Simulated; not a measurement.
Two spin states of each member, nitrenes, diatomics and small unsaturated species. All species are isolated molecules in the gas phase. Strings in code marks are SMILES.

Quantity: adiabatic spin-state energy, in kcal/mol. The lowest singlet of `S=S` (¹Δg) needs two determinants; levels 2 to 4 start from a single closed-shell determinant, which places it too high. Coupled cluster starts from unrestricted HF for open shells and from restricted HF for singlets.

Level 1: frozen-core fic-MRCISD+Q@CASSCF(2e,2o)/cc-pVTZ // B3LYP-D3(BJ)/def2-TZVP
Level 2: frozen-core CCSD(T)/cc-pVDZ // B3LYP-D3(BJ)/def2-TZVP
Level 3: B3LYP/cc-pVTZ // B3LYP-D3(BJ)/def2-TZVP
Level 4: PBE/cc-pVTZ // B3LYP-D3(BJ)/def2-TZVP

| species | level 1 | level 2 | level 3 | level 4 |
|---|---|---|---|---|
| `S=S`: multiplicity 3 minus multiplicity 1 | -16.5 | -18.6 | -22.7 | -22.8 |
| `[CH+]`: multiplicity 3 minus multiplicity 1 | 27.1 | ___ | ___ | ___ |
| `C=O`: multiplicity 3 minus multiplicity 1 | ___ | 71.8 | 67.8 | 67.6 |
| `C=N`: multiplicity 3 minus multiplicity 1 | 68.3 | ___ | 63.1 | 63.3 |
| `C=C`: multiplicity 3 minus multiplicity 1 | 67.5 | 65.9 | 64.7 | 64.6 |

Problem. What belongs in the gaps?

Solution. 
- `[CH+]`: multiplicity 3 minus multiplicity 1, level 2: 26.4
- `[CH+]`: multiplicity 3 minus multiplicity 1, level 3: 20.9
- `[CH+]`: multiplicity 3 minus multiplicity 1, level 4: 17.7
- `C=O`: multiplicity 3 minus multiplicity 1, level 1: 73.9
- `C=N`: multiplicity 3 minus multiplicity 1, level 2: 66.8
